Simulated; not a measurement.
## Structure relaxation of CrPb₃

All numbers below come from DFT PBE, scalar-relativistic, plane waves, PAW. Cutoff 420 eV, Γ-centred k mesh, Gaussian smearing, collinear spin, first started from parallel moments.

CrPb₃ was placed on the Cu3Au (L1_2) structure type (Pm-3m, No. 221), with Cr in place of Au, Pb in place of Cu, at a guessed volume.

```yaml
crystal:
  lattice:
    - [4.67090, 0.00000, 0.00000]
    - [0.00000, 4.67090, 0.00000]
    - [0.00000, 0.00000, 4.67090]
  atoms:
    - { symbol: Cr, position: [0.00000, 0.00000, 0.00000] }
    - { symbol: Pb, position: [0.00000, 0.50000, 0.50000] }
    - { symbol: Pb, position: [0.50000, 0.00000, 0.50000] }
    - { symbol: Pb, position: [0.50000, 0.50000, 0.00000] }
```

Cell and atoms relax at zero pressure; the relaxation can't lower the symmetry of the start. After a coarse first stage the cell is made exact in the group found at 0.06 Å.

Formation energies are uncorrected and refer to the elements' standard structures at the same level.

Problem. Describe the relaxed structure.

Solution. It keeps Pm-3m (No. 221). The result has the Cu3Au (L1_2) structure. Conventional cell: a = 4.806 Å. Around Cr lie 12 Pb at 3.40 Å; Pb has 4 Cr at 3.40 Å and 8 Pb at 3.40 Å.

```cif
data_structure
_symmetry_space_group_name_H-M 'Pm-3m'
_symmetry_Int_Tables_number 221
_cell_length_a 4.8058
_cell_length_b 4.8058
_cell_length_c 4.8058
_cell_angle_alpha 90.000
_cell_angle_beta 90.000
_cell_angle_gamma 90.000
_cell_volume 110.99
loop_
_atom_site_label
_atom_site_type_symbol
_atom_site_symmetry_multiplicity
_atom_site_Wyckoff_symbol
_atom_site_fract_x
_atom_site_fract_y
_atom_site_fract_z
_atom_site_occupancy
Cr1 Cr 1 a 0.00000 0.00000 0.00000 1
Pb1 Pb 3 c 0.00000 0.50000 0.50000 1
```

Problem. What are its volume, energy, gap and moment?

Solution. The volume per atom is 27.75 Å³. The density is 10.08 g/cm³, the energy over the elements is 0.39 eV/atom and the gap on the 10×10×10 mesh is 0 eV (a metal). The net moment per atom is 1.10 μB and the largest site moment is 4.27 μB.

The final run used a 10×10×10 mesh on its 4-atom cell and 0.10 eV smearing. For metals, differences of a few meV/atom aren't resolved. Spin–orbit coupling is left out. Symmetry constrained the relaxation, so the result can be a saddle point.

Cost: 3 runs of about 2.5 core-minutes in all, on Arm Neoverse V2 (shared hosts).